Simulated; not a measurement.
A run for the program: R-B3LYP/def2-TZVPPD on COS (SMILES O=C=S) with ghost functions, monomers drawn apart or pushed together. Files ending in .json are basis or fitting sets from the Basis Set Exchange.

Input:
```yaml
crystal:
  periodic: [false, false, false]
  atoms:
    - {symbol: O, position_ang: [1.42888886, 0.60524587, 0.11109722]}
    - {symbol: C, position_ang: [0.38896886, 0.17318790, -0.14694875]}
    - {symbol: S, position_ang: [-1.01719678, -0.41113910, -0.49456255]}
basis:
  gaussian:
    orbitals: def2-TZVPPD.json
    ghost_atoms:
      - {symbol: H, position_ang: [0.55273106, 0.22207876, 4.28694542]}
      - {symbol: H, position_ang: [-0.13215554, -0.06373216, 4.23100078]}
hamiltonian:
  xc: {name: B3LYP}
scf: {lower_state_search: off}
```

### Question
Give the final energy of this run.

### Answer
-511.6203 hartree.
